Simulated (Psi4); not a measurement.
**CH7AlSi (SMILES [CH3][AlH][SiH3]) at B3LYP/6-31G(d) (spherical functions)**

Aim: the energy change on altering one bond length of CH7AlSi at B3LYP/6-31G* (spherical functions), from 2 runs. 

The results are computed with Psi4 1.11.

2 further runs of the same task are left out: 2 set aside as unsound or not needed. Runs told in other sessions of the task aren't counted.

**1. Starting point**

CH7AlSi: 10 atoms, total charge 0, spin state singlet. As SMILES, `[CH3][AlH][SiH3]`. The shape is that of a PBE0-D4/def2-TZVP optimisation.

Bond lengths: C1–Al2 1.953 Å, Al2–Si3 2.461 Å, C1–H4 1.096 Å, C1–H5 1.092 Å, C1–H6 1.096 Å, Al2–H7 1.593 Å, Si3–H8 1.494 Å, Si3–H9 1.494 Å, Si3–H10 1.490 Å. Some angles: C1–Al2–Si3 120.6°, C1–Al2–H7 118.9°, Si3–Al2–H7 120.4°, Al2–C1–H4 110.5°, Al2–C1–H5 113.7°, Al2–C1–H6 110.2°, Al2–Si3–H8 110.9°, Al2–Si3–H9 110.7°, Al2–Si3–H10 114.1°, H4–C1–H5 108.0°.

**2. The energy at B3LYP/6-31G(d) (spherical functions)**

Contents of job.py:

```python
import psi4

psi4.set_memory(2200000000)
psi4.set_num_threads(1)
psi4.set_output_file('psi4.out', False)

geom = psi4.geometry("""
0 1
C     -1.428400     0.967200    -0.792400
Al     0.409100     0.309500    -0.720900
Si     1.161700    -1.107300     1.145400
H     -1.909200     0.659300    -1.727500
H     -2.050600     0.624100     0.036600
H     -1.438000     2.063000    -0.790400
H      1.416900     0.709200    -1.887700
H      0.334900    -2.347600     1.241000
H      1.000200    -0.395000     2.448500
H      2.586600    -1.533600     1.050400
symmetry c1
""")

psi4.set_options({
    'puream': True,
    'e_convergence': 1e-09,
    'd_convergence': 1e-08,
    'scf_type': 'pk',
    'dft_radial_points': 99,
    'dft_spherical_points': 590,
})

energy_value = psi4.energy("b3lyp/6-31G*")
print(f'total energy {energy_value:.8f} hartree = {energy_value * 27.211386:.5f} eV')
```

Run with:

```
$ python job.py
```

psi4.out:

```text
[...]
  Running in c1 symmetry.
[...]
  Nuclear repulsion =  127.815678252016326
[...]
  Multiplicity = 1
[...]
  Nalpha       = 20
  Nbeta        = 20
[...]
    Number of basis functions: 64
[...]
   @RKS iter   1:  -573.96274696236503   -4.89695e-01   1.07598e-02 ADIIS/DIIS
[...]
   @RKS iter  10:  -574.23064755014946   -1.70530e-12   6.04922e-09 DIIS
[...]
    Orbital Energies [Eh]
    ---------------------
    Doubly Occupied:
       1A    -66.089875     2A    -56.032037     3A    -10.151973
       4A     -5.256833     5A     -4.130023     6A     -3.614620
       7A     -3.614448     8A     -3.613534     9A     -2.687809
      10A     -2.679838    11A     -2.678766    12A     -0.680389
      13A     -0.526980    14A     -0.399288    15A     -0.395668
      16A     -0.388632    17A     -0.340983    18A     -0.340613
      19A     -0.288706    20A     -0.258265
[...]
  @RKS Final Energy:  -574.23064755014946
   => Energetics <=
    Nuclear Repulsion Energy =            127.8156782520163262
    One-Electron Energy =               -1048.3195393625414908
    Two-Electron Energy =                 384.7026055574569341
    DFT Exchange-Correlation Energy =     -38.4293919970811686
    Empirical Dispersion Energy =           0.0000000000000000
    VV10 Nonlocal Energy =                  0.0000000000000000
    Total Energy =                       -574.2306475501493424
[...]
 Multipole Moments:
 ------------------------------------------------------------------------------------
     Multipole            Electronic (a.u.)      Nuclear  (a.u.)        Total (a.u.)
 ------------------------------------------------------------------------------------
 L = 1.  Multiply by 2.5417464519 to convert [e a0] to [Debye]
 Dipole X            :          2.0736615           -2.4225707           -0.3489092
 Dipole Y            :         -0.1100827            0.3413707            0.2312880
 Dipole Z            :         -0.9642913            0.7769082           -0.1873831
 Magnitude           :                                                    0.4586329
[...]
```

On the terminal:

```text
total energy -574.23064755 hartree = -15625.61180 eV
```

It took 9.3 s on 1 thread of Intel Xeon 6975P-C (Granite Rapids), shared host; peak memory 1.1 GiB.

**3. The distorted shape: energy and forces at B3LYP/6-31G(d) (spherical functions)**

Contents of input.json:

```json
{
 "schema_name": "qcschema_input",
 "schema_version": 1,
 "molecule": {
  "schema_name": "qcschema_molecule",
  "schema_version": 2,
  "symbols": ["C", "Al", "Si", "H", "H", "H", "H", "H", "H", "H"],
  "geometry": [-2.6077219, 1.42390675, -2.23620741, 0.86464986, 0.18103387, -2.10109199, 2.28685774, -2.4963301, 1.42570387, -3.51630222, 0.84206007, -4.00329031, -3.78350949, 0.77554171, -0.66962445, -2.62586327, 3.49466863, -2.23242796, 2.76911585, 0.93635741, -4.30602443, 0.72443218, -4.84015741, 1.60636169, 1.89010407, -0.74644182, 4.62699442, 4.97952849, -3.30192035, 1.24617989],
  "molecular_charge": 0,
  "molecular_multiplicity": 1,
  "fix_symmetry": "c1"
 },
 "driver": "gradient",
 "model": {
  "method": "b3lyp",
  "basis": "6-31G*"
 },
 "keywords": {
  "puream": true,
  "e_convergence": 1e-09,
  "d_convergence": 1e-08,
  "scf_type": "pk",
  "dft_radial_points": 99,
  "dft_spherical_points": 590
 }
}
```

Run with:

```
$ psi4 --qcschema input.json -n 1 --memory 2200MB
```

stdout (excerpt; [...] marks lines left out):

```text
[...]
  Running in c1 symmetry.
[...]
  Nuclear repulsion =  126.361924349593210
[...]
  Multiplicity = 1
[...]
  Nalpha       = 20
  Nbeta        = 20
[...]
    Number of basis functions: 64
[...]
   @RKS iter   1:  -573.92380936990105   -5.43860e-01   1.07912e-02 DIIS/ADIIS
[...]
   @RKS iter  11:  -574.19609907906033   -2.27374e-13   2.25440e-09 DIIS
[...]
  @RKS Final Energy:  -574.19609907906033
   => Energetics <=
    Nuclear Repulsion Energy =            126.3619243495932096
    One-Electron Energy =               -1045.1327202437130381
    Two-Electron Energy =                 382.9368455880966735
    DFT Exchange-Correlation Energy =     -38.3621487730371129
    Empirical Dispersion Energy =           0.0000000000000000
    VV10 Nonlocal Energy =                  0.0000000000000000
    Total Energy =                       -574.1960990790602182
[...]
 Multipole Moments:
 ------------------------------------------------------------------------------------
     Multipole            Electronic (a.u.)      Nuclear  (a.u.)        Total (a.u.)
 ------------------------------------------------------------------------------------
 L = 1.  Multiply by 2.5417464519 to convert [e a0] to [Debye]
 Dipole X            :          2.1288158           -2.4642618           -0.3354460
 Dipole Y            :         -0.4101722            0.5252483            0.1150762
 Dipole Z            :         -1.5950249            1.1132986           -0.4817262
 Magnitude           :                                                    0.5981861
[...]
  -Total Gradient:
     Atom            X                  Y                   Z
    ------   -----------------  -----------------  -----------------
       1        0.000853252668     0.000109607849     0.000396029895
       2       -0.001818405663    -0.000897286759    -0.001574937781
       3        0.005904299934    -0.026508758801    -0.044968163662
       4        0.001426895459     0.000425951116     0.001715028945
       5        0.001607294847     0.000280017494    -0.001398263779
       6        0.000400315818    -0.002173902894    -0.000140396777
       7       -0.001154247397     0.000310264206     0.000286584126
       8       -0.000167100012    -0.000136953612    -0.002899196234
       9       -0.006669705604     0.028676513333     0.051474277834
      10       -0.000385862329    -0.000089289698    -0.002888686730
[...]
```

Wall time 12 s (1 thread of Intel Xeon 6975P-C (Granite Rapids), shared host); peak memory 1.1 GiB.

**4. Results**

Level: B3LYP/6-31G* (spherical functions).

```
                                                          quantity          value
                                         first shape: total energy  -574.23065 Eh
                                        first shape: dipole moment         1.17 D
                                          first shape: HOMO energy       -7.03 eV
                                          first shape: LUMO energy       -1.78 eV
                                        first shape: HOMO–LUMO gap        5.25 eV
                                     distorted shape: total energy  -574.19610 Eh
                                    distorted shape: dipole moment         1.52 D
                                      distorted shape: HOMO energy       -7.12 eV
                                      distorted shape: LUMO energy       -1.98 eV
                                    distorted shape: HOMO–LUMO gap        5.14 eV
                         distorted shape: largest force on an atom     3.049 eV/Å
energy change with the Si3–H9 bond stretched from 1.494 to 1.942 Å       0.940 eV
```

In words: With the Si3–H9 bond stretched from 1.494 to 1.942 Å the energy rises by 0.94 eV (90.7 kJ/mol). The first shape isn't relaxed at this level, so the change isn't measured from a minimum.
